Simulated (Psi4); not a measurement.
# AlH3 (SMILES [AlH3]) at M06-L/def2-TZVPPD

What is the vertical electron affinity of AlH3 at M06-L/def2-TZVPPD? 

Program for the calculation: Psi4 1.11.

17 further runs of the same task are left out: 14 that didn't finish, 3 set aside as unsound or not needed.

## Step 1: Starting point

The species is AlH3 (4 atoms), meant as a singlet with charge 0. SMILES: `[AlH3]`. The coordinates come from a PBE0-D4/def2-TZVP relaxation.

Bond lengths: Al1–H2 1.586 Å, Al1–H3 1.586 Å, Al1–H4 1.586 Å. Angles: H2–Al1–H3 120.0°, H2–Al1–H4 120.0°, H3–Al1–H4 120.0°.

## Step 2: Energy and gradient at M06-L/def2-TZVPPD

File input.json:

```json
{
  "schema_name": "qcschema_input",
  "schema_version": 1,
  "molecule": {
    "schema_name": "qcschema_molecule",
    "schema_version": 2,
    "symbols": ["Al", "H", "H", "H"],
    "geometry": [0.02588925, -0.02796795, -0.0096376, 1.19657458, 1.26781726, 2.42565245, -2.53374479, -1.57225214, 0.19861022, 1.41616076, 0.21864131, -2.65298651],
    "molecular_charge": 0,
    "molecular_multiplicity": 1,
    "fix_symmetry": "c1",
    "fix_com": true,
    "fix_orientation": true
  },
  "driver": "gradient",
  "model": {
    "method": "m06-l",
    "basis": "def2-TZVPPD"
  },
  "keywords": {
    "puream": true,
    "e_convergence": 1e-09,
    "d_convergence": 1e-08,
    "scf_type": "pk",
    "dft_radial_points": 99,
    "dft_spherical_points": 590
  }
}
```

Started as:

```bash
psi4 --qcschema input.json -n 1 --memory 2200MB
```

stdout:

```text
[...]
  Running in c1 symmetry.
[...]
  Nuclear repulsion =   13.592190812029287
[...]
  Multiplicity = 1
[...]
  Nalpha       = 8
  Nbeta        = 8
[...]
    Number of basis functions: 99
[...]
   @RKS iter   1:  -244.17029730786453   -3.96034e-01   2.58084e-03 ADIIS/DIIS
[...]
   @RKS iter   9:  -244.20140960398831   -2.95586e-12   3.10736e-09 DIIS
[...]
    Orbital Energies [Eh]
    ---------------------
    Doubly Occupied:
       1A    -55.751064     2A     -4.093863     3A     -2.606707
       4A     -2.595762     5A     -2.595762     6A     -0.388478
       7A     -0.278410     8A     -0.278399
[...]
  @RKS Final Energy:  -244.20140960398831
   => Energetics <=
    Nuclear Repulsion Energy =             13.5921908120292869
    One-Electron Energy =                -365.8828986860252144
    Two-Electron Energy =                 127.8485641279036145
    DFT Exchange-Correlation Energy =     -19.7592658578959899
    Empirical Dispersion Energy =           0.0000000000000000
    VV10 Nonlocal Energy =                  0.0000000000000000
    Total Energy =                       -244.2014096039883100
[...]
 Multipole Moments:
 ------------------------------------------------------------------------------------
     Multipole            Electronic (a.u.)      Nuclear  (a.u.)        Total (a.u.)
 ------------------------------------------------------------------------------------
 L = 1.  Multiply by 2.5417464519 to convert [e a0] to [Debye]
 Dipole X            :         -0.4159899            0.4155508           -0.0004391
 Dipole Y            :          0.4499683           -0.4493769            0.0005914
 Dipole Z            :          0.1539536           -0.1540126           -0.0000590
 Magnitude           :                                                    0.0007389
[...]
  -Total Gradient:
     Atom            X                  Y                   Z
    ------   -----------------  -----------------  -----------------
       1       -0.000036133834     0.000030423872     0.000007130957
       2        0.001368149568     0.001489400230     0.002807795328
       3       -0.002940830294    -0.001789261075     0.000243248166
       4        0.001609797597     0.000268533145    -0.003065311743
[...]
```

The result, in JSON:

```text
{
 "driver": "gradient",
 "model": {
  "method": "m06-l",
  "basis": "def2-TZVPPD"
 },
 "success": true,
 "return_result": [-3.6133834048849545e-05, 3.0423872019711312e-05, 7.130957198470437e-06, 0.001368149568372591, 0.0014894002303841997, 0.0028077953275170014, -0.0029408302937723174, -0.0017892610751665192, 0.00024324816629135715, 0.0016097975972811651, 0.0002685331448692343, -0.00306531174304725],
 "properties": {
  "calcinfo_nbasis": 99,
  "calcinfo_nmo": 99,
  "calcinfo_nalpha": 8,
  "calcinfo_nbeta": 8,
  "calcinfo_natom": 4,
  "nuclear_repulsion_energy": 13.592190812029287,
  "return_energy": -244.2014096039883,
  "return_gradient": [-3.6133834048849545e-05, 3.0423872019711312e-05, 7.130957198470437e-06, 0.001368149568372591, 0.0014894002303841997, 0.0028077953275170014, -0.0029408302937723174, -0.0017892610751665192, 0.00024324816629135715, 0.0016097975972811651, 0.0002685331448692343, -0.00306531174304725],
  "scf_one_electron_energy": -365.8828986860252,
  "scf_two_electron_energy": 127.84856412790361,
  "scf_xc_energy": -19.75926585789599,
  "scf_dipole_moment": [-0.0004390611298537017, 0.0005913548108387179, -5.9004051765843e-05],
  "scf_total_energy": -244.2014096039883,
  "scf_total_gradient": [-3.6133834048849545e-05, 3.0423872019711312e-05, 7.130957198470437e-06, 0.001368149568372591, 0.0014894002303841997, 0.0028077953275170014, -0.0029408302937723174, -0.0017892610751665192, 0.00024324816629135715, 0.0016097975972811651, 0.0002685331448692343, -0.00306531174304725],
  "scf_iterations": 9
 }
}
```

Run time: 34 s. Hardware: 1 thread of Intel Xeon Platinum 8259CL at 2.50GHz (Skylake/Cascade Lake), shared host; peak memory 1.1 GiB.

## Step 3: The doublet anion

File run.py:

```python
import psi4

psi4.set_memory('2200 MB')
psi4.set_num_threads(1)
psi4.core.set_output_file('output.dat', False)

m = psi4.geometry("""
-1 2
Al     0.02588925    -0.02796795    -0.00963760
H      1.19657458     1.26781726     2.42565245
H     -2.53374479    -1.57225214     0.19861022
H      1.41616076     0.21864131    -2.65298651
units au
symmetry c1
""")

options = {'basis': 'def2-TZVPPD', 'reference': 'uks', 'puream': True, 'e_convergence': 1e-09, 'd_convergence': 1e-08, 'scf_type': 'pk', 'dft_radial_points': 99, 'dft_spherical_points': 590, 'maxiter': 100}
psi4.set_options(options)

E, wfn = psi4.gradient("m06-l", return_wfn=True)
print('gradient / Eh bohr^-1')
print(E.np.round(6))
print(f'energy = {wfn.energy():.10f} Eh')
for k, v in sorted(psi4.core.scalar_variables().items()):
    print(f'{k:45s} {v:18.10f}')
```

Started as:

```bash
python run.py
```

output.dat:

```text
[...]
  Running in c1 symmetry.
[...]
  Nuclear repulsion =   13.592190812029287
[...]
  Multiplicity = 2
[...]
  Nalpha       = 9
  Nbeta        = 8
[...]
    Number of basis functions: 99
[...]
   @UKS iter   1:  -244.09614419224133   -3.21881e-01   3.54797e-03 ADIIS/DIIS
[...]
   @UKS iter  12:  -244.19554695305135   -9.29390e-12   8.04421e-09 DIIS
[...]
   @S^2 Observed:                7.569702442E-01
[...]
    Orbital Energies [Eh]
    ---------------------
    Alpha Occupied:
       1A    -55.505628     2A     -3.849389     3A     -2.358824
       4A     -2.353363     5A     -2.353362     6A     -0.177294
       7A     -0.069119     8A     -0.069110     9A      0.087649
    Alpha Virtual:
      10A      0.140246    11A      0.178612    12A      0.204875
      13A      0.204877    14A      0.212018    15A      0.212018
      16A      0.252551    17A      0.252554    18A      0.266453
      19A      0.309884    20A      0.309891    21A      0.314966
      22A      0.351675    23A      0.363266    24A      0.363267
      25A      0.405255    26A      0.423674    27A      0.423677
[...]
  @UKS Final Energy:  -244.19554695305135
   => Energetics <=
    Nuclear Repulsion Energy =             13.5921908120292869
    One-Electron Energy =                -369.6034109729600914
    Two-Electron Energy =                 131.7227507746162587
    DFT Exchange-Correlation Energy =     -19.9070775667367954
    Empirical Dispersion Energy =           0.0000000000000000
    VV10 Nonlocal Energy =                  0.0000000000000000
    Total Energy =                       -244.1955469530513483
[...]
 Multipole Moments:
 ------------------------------------------------------------------------------------
     Multipole            Electronic (a.u.)      Nuclear  (a.u.)        Total (a.u.)
 ------------------------------------------------------------------------------------
 L = 1.  Multiply by 2.5417464519 to convert [e a0] to [Debye]
 Dipole X            :         -0.0002074            0.0006119            0.0004045
 Dipole Y            :          0.0000987           -0.0008742           -0.0007755
 Dipole Z            :          0.0001974            0.0000874            0.0002848
 Magnitude           :                                                    0.0009198
[...]
  -Total Gradient:
     Atom            X                  Y                   Z
    ------   -----------------  -----------------  -----------------
       1        0.000004171789    -0.000029451115     0.000020949772
       2       -0.001693939054    -0.001865870695    -0.003531850761
       3        0.003710077142     0.002249162604    -0.000303152676
       4       -0.002014512414    -0.000350339537     0.003813013577
[...]
```

The script printed:

```text
gradient / Eh bohr^-1
[[ 4.000e-06 -2.900e-05  2.100e-05]
 [-1.694e-03 -1.866e-03 -3.532e-03]
 [ 3.710e-03  2.249e-03 -3.030e-04]
 [-2.015e-03 -3.500e-04  3.813e-03]]
energy = -244.1955469531 Eh
CURRENT ENERGY                                   -244.1955469531
CURRENT REFERENCE ENERGY                         -244.1955469531
DD SOLVATION ENERGY                                 0.0000000000
DFT FUNCTIONAL TOTAL ENERGY                      -244.1955469531
DFT TOTAL ENERGY                                 -244.1955469531
DFT VV10 ENERGY                                     0.0000000000
DFT XC ENERGY                                     -19.9070775667
GRID ELECTRONS ALPHA                                9.0000000146
GRID ELECTRONS BETA                                 8.0000000085
GRID ELECTRONS TOTAL                               17.0000000231
NUCLEAR REPULSION ENERGY                           13.5921908120
ONE-ELECTRON ENERGY                              -369.6034109730
PCM POLARIZATION ENERGY                             0.0000000000
PE ENERGY                                           0.0000000000
SCF ITERATION ENERGY                             -244.1955469531
SCF ITERATIONS                                     12.0000000000
SCF TOTAL ENERGY                                 -244.1955469531
TWO-ELECTRON ENERGY                               131.7227507746
XC GRID RADIAL POINTS                              99.0000000000
XC GRID SPHERICAL POINTS                          590.0000000000
XC GRID TOTAL POINTS                           226476.0000000000
```

Wall time 56 s (1 thread of Intel Xeon Platinum 8259CL at 2.50GHz (Skylake/Cascade Lake), shared host); peak memory 1.1 GiB.

## Step 4: Results

At M06-L/def2-TZVPPD:

| quantity | value |
| --- | --- |
| singlet AlH3: total energy | -244.20141 Eh |
| singlet AlH3: dipole moment | 0.00 D |
| singlet AlH3: HOMO energy | -7.58 eV |
| singlet AlH3: LUMO energy | -1.89 eV |
| singlet AlH3: HOMO–LUMO gap | 5.68 eV |
| singlet AlH3: largest force on an atom | 0.179 eV/Å |
| doublet anion: total energy | -244.19555 Eh |
| doublet anion: HOMO energy (highest over α and β) | 2.39 eV |
| doublet anion: LUMO energy (lowest over α and β) | 3.30 eV |
| doublet anion: ⟨S²⟩ | 0.757 |
| doublet anion: largest force on an atom | 0.224 eV/Å |
| vertical electron affinity (to the doublet anion) | -0.160 eV |

**Reading.** The anion lies 0.16 eV (15.4 kJ/mol) above the neutral: the electron isn't bound at this level, and such a value depends on the basis. The HOMO (doublet anion) lies at positive energy, 2.39 eV, as semi-local functionals often give for anions; only total energies tell whether the electron is bound.
